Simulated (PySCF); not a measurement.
**NaSH (SMILES [Na][SH]) at 4 levels**

We compute a comparison of 4 runs (B3LYP/STO-3G, PBE0/STO-3G, wB97X-V/STO-3G, CCSDTQ/STO-3G) of NaSH. 

The results are computed with PySCF 2.14.0.

4 further runs of the same task are left out: 4 set aside as unsound or not needed.

## (1) The molecule

NaSH has 3 atoms, charge 0, and is taken as a singlet. As SMILES, `[Na][SH]`. The Na1–S2 distance was set to 4.455 Å, away from the relaxed value. At this shape a bond of the SMILES string is far longer than usual.

Bond lengths: S2–H3 1.345 Å.

## (2) The energy at B3LYP/STO-3G (run 1)

The input, run.py:

```python
from pyscf import gto, dft

system = gto.M(
    atom='''
Na       3.179504      -0.915493       1.623572
S       -0.548100       0.679300      -0.223400
H       -0.985700      -0.537400      -0.592500
''',
    spin=0,
    verbose=3,
    charge=0,
    max_memory=1860,
    basis='sto-3g',
)

ks = dft.RKS(system, xc='b3lyp')
ks.conv_tol = 1e-10
ks.grids.level = 5
ks.kernel()
if not ks.converged:
    ks = ks.newton().run(ks.mo_coeff, ks.mo_occ)

etot = ks.e_tot
print('E(%s) = %.9f' % ('B3LYP', etot))
```

On the command line:

```sh
$ OMP_NUM_THREADS=1 python run.py
```

What it wrote:

```text
converged SCF energy = -554.448233242824
E(B3LYP) = -554.448233243
```

Wall time 5.7 s (1 thread of Arm Neoverse V1, shared host); peak memory 0.18 GiB.

## (3) A single-point energy at PBE0/STO-3G (run 2)

The input, input.py:

```python
from pyscf import gto, dft

mol = gto.M(
    atom='''
Na   3.179504  -0.915493   1.623572
S   -0.548100   0.679300  -0.223400
H   -0.985700  -0.537400  -0.592500
''',
    charge=0,
    basis='sto-3g',
    spin=0,
    verbose=3,
    max_memory=1860,
)

myscf = dft.RKS(mol, xc='pbe0')
myscf.grids.level = 5
myscf.conv_tol = 1e-10
myscf.kernel()
if not myscf.converged:
    myscf = myscf.newton().run(myscf.mo_coeff, myscf.mo_occ)

energy = myscf.e_tot
print('E(%s) = %.9f' % ('PBE0', energy))
```

On the command line:

```sh
$ OMP_NUM_THREADS=1 python input.py
```

What it wrote:

```text
SCF not converged.
SCF energy = -554.214776544543
converged SCF energy = -554.214776545616
E(PBE0) = -554.214776546
```

It took 5.7 s on 1 thread of Arm Neoverse V1, shared host; peak memory 0.2 GiB.

Run 3 isn't shown in full; the table further down has it.

## (4) A single-point energy at CCSDTQ/STO-3G (run 4)

The input, job.py:

```python
from pyscf import gto, cc

system = gto.M(
    atom='''
Na     6.008392    -1.730031     3.068106
S     -1.035759     1.283691    -0.422165
H     -1.862703    -1.015539    -1.119663
''',
    verbose=4,
    max_memory=1860,
    unit='bohr',
    basis='sto-3g',
)

mf = system.RHF()
mf.conv_tol = 1e-10
mf.kernel()
if not mf.converged:
    mf = mf.newton().run(mf.mo_coeff, mf.mo_occ)

mycc = cc.CCSDTQ(mf, frozen=6)
mycc.kernel()
e_tot = mycc.e_tot
print('Final energy', e_tot)
```

On the command line:

```sh
$ OMP_NUM_THREADS=1 python job.py
```

What it wrote:

```text
PySCF version 2.14.0

[... 55 lines left out ...]
converged SCF energy = -553.409655609565
[... 20 lines left out ...]
Init t2, MP2 energy = -553.461657348372  E_corr(MP2) -0.052001738807
[... 27 lines left out ...]
RCCSDTQ converged
[... 3 lines left out ...]
Final energy -553.4708232325358
```

Wall time 44 s (1 thread of Arm Neoverse V1, shared host); peak memory 0.15 GiB.

## (5) All runs side by side

```
run           level  nlc grid  integration grid  energy (Eh)  dipole moment (D) of the reference  wall time
  1    B3LYP/STO-3G         –                 5  -554.448233                               13.58      5.7 s
  2     PBE0/STO-3G         –                 5  -554.214777                               14.58      5.7 s
  3  wB97X-V/STO-3G         1                 5  -554.337685                               21.28       13 s
  4   CCSDTQ/STO-3G         –                 –  -553.470823                               21.28       44 s
```

## (6) What came out

| quantity | value |
| --- | --- |
| run 4: total energy | -553.47082 Eh |
| run 4: dipole moment (Hartree–Fock density) | 21.28 D |
| run 4: correlation energy (6 core orbitals frozen) | -61.2 mEh |
| run 4: T1 diagnostic | 0.013 |

In words: Over runs 1, 2, 3 the dipole moment (its size) runs from 13.58 D (B3LYP/STO-3G) to 21.28 D (wB97X-V/STO-3G). Totals of different functionals can't be ranked against each other. In runs 1, 2, 3, 4 the basis is minimal, so the values are rough. All runs together took 68 s, the longest 44 s.
